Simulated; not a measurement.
fcc Cu, treated with HSE06 (plane waves, PAW).

The geometries come from r²SCAN and were not relaxed again under HSE06, which leaves forces of up to 0.29 eV/Å on the slab's outer atoms. The unreconstructed slab of the (100) face has 6 atoms, two equal faces of 6.397 Å² each and an energy of -39743.8292 eV. A bulk cell of 2 atoms with the same orientation and in-plane k mesh has -13248.3193 eV. Energies are extrapolated to zero smearing.

Run with plane-wave cutoff 500 eV, 10×10×1 k mesh (along the axes of the cell as run), Fermi–Dirac smearing 0.1 eV, scalar-relativistic PAW data made under PBE.

Worked out: γ = (E_slab − N E_bulk per atom)/2A = [-39743.8292 − 6 × (-13248.3193/2)]/(2 × 6.397) = 0.0882 eV/Å². With 16.022 J/m² per eV/Å² this is 1.41 J/m², or 0.56 eV per surface cell and face.

Note: exact exchange on metals is sensitive to the k mesh and can open a false gap; the run warned that its exchange threshold was loose for the stress.
